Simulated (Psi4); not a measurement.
# C3H3N (E-propargylimine): HF/pcseg-2 (density fitting, sweep point 3)

Aim: the vertical electron affinity of C3H3N (E-propargylimine) at HF/pcseg-2 (density fitting, sweep point 3), from 2 runs. 

The calculation is run with Psi4 1.11.

## 1. Starting point

C3H3N has 7 atoms, charge 0, and is taken as a singlet. SMILES: `[H]/N=C/C#C`. Geometry: relaxed at PBE0-D4/def2-TZVP.

Bond lengths: N2–C3 1.269 Å, C3–C4 1.429 Å, C4–C5 1.201 Å, H1–N2 1.019 Å, C3–H6 1.096 Å, C5–H7 1.065 Å. Angles: N2–C3–C4 121.8°, C3–C4–C5 176.6°, N2–C3–H6 123.7°, C4–C3–H6 114.5°, H1–N2–C3 110.0°, C4–C5–H7 178.7°.

## 2. A single-point energy at HF/pcseg-2 (density fitting, sweep point 3)

run.py

```python
import psi4

psi4.set_memory(1600000000)
psi4.set_num_threads(1)
psi4.set_output_file('c3h3n.out', False)

m = psi4.geometry("""
H      0.841710    -2.014980     1.203370
N      0.102900    -1.529480     0.695820
C      0.496610    -0.371020     0.360310
C     -0.343680     0.528040    -0.365300
C     -0.996310     1.332180    -0.974190
H      1.491240     0.025700     0.594490
H     -1.592480     2.029580    -1.514510
symmetry c1
""")

psi4.set_options({
    'basis': 'pcseg-2',
    'puream': True,
    'scf_type': 'df',
})

e, wfn = psi4.energy('scf', return_wfn=True)
print(f'scf energy: {e:.10f} Eh')
```

Launch:

```console
$ python run.py
```

c3h3n.out:

```text
[...]
  Running in c1 symmetry.
[...]
  Nuclear repulsion =   90.453680095321630
[...]
  Multiplicity = 1
[...]
  Nalpha       = 14
  Nbeta        = 14
[...]
    Number of basis functions: 162
[...]
   @DF-RHF iter   1:  -169.65773501590448   -1.04801e+00   2.74951e-03 ADIIS/DIIS
[...]
   @DF-RHF iter   9:  -169.76111391214403   -2.49983e-07   8.03636e-07 DIIS
[...]
    Orbital Energies [Eh]
    ---------------------
    Doubly Occupied:
       1A    -15.569659     2A    -11.310341     3A    -11.246345
       4A    -11.241407     5A     -1.234093     6A     -1.050157
       7A     -0.896871     8A     -0.733037     9A     -0.711601
      10A     -0.650966    11A     -0.506141    12A     -0.453674
      13A     -0.413842    14A     -0.389990
[...]
  @DF-RHF Final Energy:  -169.76111391214403
   => Energetics <=
    Nuclear Repulsion Energy =             90.4536800953216300
    One-Electron Energy =                -407.6131898062537857
    Two-Electron Energy =                 147.3983957987881581
    Total Energy =                       -169.7611139121440260
[...]
 Multipole Moments:
 ------------------------------------------------------------------------------------
     Multipole            Electronic (a.u.)      Nuclear  (a.u.)        Total (a.u.)
 ------------------------------------------------------------------------------------
 L = 1.  Multiply by 2.5417464519 to convert [e a0] to [Debye]
 Dipole X            :         -0.4421295            1.1142031            0.6720737
 Dipole Y            :          0.3071714            0.2280022            0.5351736
 Dipole Z            :         -0.3108063            0.3547933            0.0439870
 Magnitude           :                                                    0.8602492
[...]
```

The script printed:

```text
scf energy: -169.7611139121 Eh
```

It took 3.6 s on 1 thread of Intel Xeon at 2.70GHz, shared host; peak memory 0.27 GiB.

## 3. The doublet anion, same level

c3h3n.py

```python
import psi4

psi4.set_memory('1600 MB')
psi4.set_num_threads(1)
psi4.core.set_output_file('run.log', False)

geom = psi4.geometry("""
-1 2
H      0.841710    -2.014980     1.203370
N      0.102900    -1.529480     0.695820
C      0.496610    -0.371020     0.360310
C     -0.343680     0.528040    -0.365300
C     -0.996310     1.332180    -0.974190
H      1.491240     0.025700     0.594490
H     -1.592480     2.029580    -1.514510
symmetry c1
""")

psi4.set_options(dict(basis='pcseg-2', reference='uhf', puream=True, scf_type='df', maxiter=100))

energy_value, wavefunction = psi4.energy('hf', molecule=geom, return_wfn=True)
print(f'total energy {energy_value:.8f} hartree = {energy_value * 27.211386:.5f} eV')
```

Launch:

```console
$ python c3h3n.py
```

run.log:

```text
[...]
  Running in c1 symmetry.
[...]
  Nuclear repulsion =   90.453680095321630
[...]
  Multiplicity = 2
[...]
  Nalpha       = 15
  Nbeta        = 14
[...]
    Number of basis functions: 162
[...]
   @DF-UHF iter   1:  -169.49568525828832   -8.85963e-01   3.83342e-03 ADIIS/DIIS
[...]
   @DF-UHF iter  15:  -169.71280304141897   -1.79978e-07   7.61814e-07 DIIS
[...]
   @S^2 Observed:                8.112986762E-01
[...]
    Orbital Energies [Eh]
    ---------------------
    Alpha Occupied:
       1A    -15.290059     2A    -11.024441     3A    -11.019339
       4A    -11.002930     5A     -0.984811     6A     -0.823832
       7A     -0.667164     8A     -0.512177     9A     -0.454854
      10A     -0.398526    11A     -0.317608    12A     -0.213487
      13A     -0.206796    14A     -0.189676    15A      0.005719
    Alpha Virtual:
      16A      0.240857    17A      0.258735    18A      0.299273
      19A      0.362246    20A      0.385784    21A      0.391870
      22A      0.413959    23A      0.455031    24A      0.482914
      25A      0.504448    26A      0.523403    27A      0.530862
[...]
  @DF-UHF Final Energy:  -169.71280304141897
   => Energetics <=
    Nuclear Repulsion Energy =             90.4536800953216300
    One-Electron Energy =                -414.4612038589281156
    Two-Electron Energy =                 154.2947207221875487
    Total Energy =                       -169.7128030414189652
  UHF NO Occupations:
  HONO-2 :   13  A 1.9954097
  HONO-1 :   14  A 1.9798995
[...]
 Multipole Moments:
 ------------------------------------------------------------------------------------
     Multipole            Electronic (a.u.)      Nuclear  (a.u.)        Total (a.u.)
 ------------------------------------------------------------------------------------
 L = 1.  Multiply by 2.5417464519 to convert [e a0] to [Debye]
 Dipole X            :         -0.6258132            1.1142031            0.4883899
 Dipole Y            :          0.3454894            0.2280022            0.5734916
 Dipole Z            :         -0.4017750            0.3547933           -0.0469818
 Magnitude           :                                                    0.7547348
[...]
```

On the terminal:

```text
total energy -169.71280304 hartree = -4618.12059 eV
```

It took 4.5 s on 1 thread of Intel Xeon at 2.70GHz, shared host; peak memory 0.27 GiB.

## 4. Results

At HF/pcseg-2 (density fitting, sweep point 3):

```
                                         quantity          value
                      singlet C3H3N: total energy  -169.76111 Eh
                     singlet C3H3N: dipole moment         2.19 D
                       singlet C3H3N: HOMO energy      -10.61 eV
                       singlet C3H3N: LUMO energy        2.35 eV
                     singlet C3H3N: HOMO–LUMO gap       12.96 eV
                      doublet anion: total energy  -169.71280 Eh
doublet anion: HOMO energy (highest over α and β)        0.16 eV
 doublet anion: LUMO energy (lowest over α and β)        6.55 eV
                              doublet anion: ⟨S²⟩          0.811
vertical electron affinity (to the doublet anion)      -1.315 eV
```

What this shows: The anion lies 1.31 eV (30 kcal/mol) above the neutral: the electron isn't bound at this level, and such a value depends on the basis. Without diffuse functions anions come out too high. Hartree–Fock misses the correlation that binds many anions. The HOMO (doublet anion) lies at positive energy, 0.16 eV: the electron is unbound at this level or held by a compact basis; values depend on the basis.
